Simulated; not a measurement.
The input, for the program:

```yaml
crystal:
  periodic: [false, false, false]
  atoms:
    - {symbol: W, position_ang: [0.023310, 0.144052, 0.293518]}
    - {symbol: N, position_ang: [-0.141564, -1.374310, 0.923545]}
    - {symbol: Cl, position_ang: [-0.064944, -0.204015, -1.886897]}
basis:
  gaussian: {orbitals: def2-SVP}
correlation: {active_space: {window: {electrons: 2, orbitals: 2}, places: [1, 2]}}
```

```sh
$ dft run in.yaml --threads 1 --pin off --events-out ev --progress --plain --max-ram 2393MiB
```

Question: What does the program do with this input?

Answer: Refused. The input was made wrong on purpose (two definitions of the active space), so the run isn't a sound calculation of what was asked.
```
Error: invalid value for `correlation.active_space`: name one of window, places and ras
```

Cost: the run behind this (3 atoms in its input) lasted 0.03 s of wall time on one thread of Arm Neoverse V2. The host was shared, so the time is rough. The program was a development build.
